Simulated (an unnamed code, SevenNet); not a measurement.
## How the equilibrium volume per atom of chalcopyrite CdSnP₂ moves with the method

No measured value is used here.

```
level (code)            value (Å³/atom)
----------------------  ---------------
SevenNet-0 (SevenNet)             26.28
LDA (unnamed code)                        ___
BLYP (unnamed code)                     27.84
PBE (unnamed code)                        ___
revPBE (unnamed code)                     ___
RPBE (unnamed code)                     27.02
PBE-D3(BJ) (unnamed code)               25.22
PBE-D4 (unnamed code)                   25.21
PBEsol-D3(BJ) (unnamed code)              ___
r²SCAN (unnamed code)                   25.52
r²SCAN-D4 (unnamed code)                25.24
r²SCAN+rVV10 (unnamed code)             25.22
```

Fill in the missing entries.


- LDA (unnamed code), value (Å³/atom): 24.37
- PBE (unnamed code), value (Å³/atom): 26.19
- revPBE (unnamed code), value (Å³/atom): 26.79
- PBEsol-D3(BJ) (unnamed code), value (Å³/atom): 24.32

SevenNet-0, LDA, BLYP, PBE, revPBE, RPBE, PBE-D3(BJ), PBE-D4, PBEsol-D3(BJ), r²SCAN, r²SCAN-D4, r²SCAN+rVV10: the relaxation could not lower the start's symmetry, so the cell can be a saddle point above a distorted one. Cutoffs differ between the levels. The unnamed code's density-functional and Hartree–Fock values are scalar-relativistic unless marked +SOC, with PAW data made under PBE.

Machine-learned potentials (SevenNet-0) are trained on DFT data, which may include these solids.
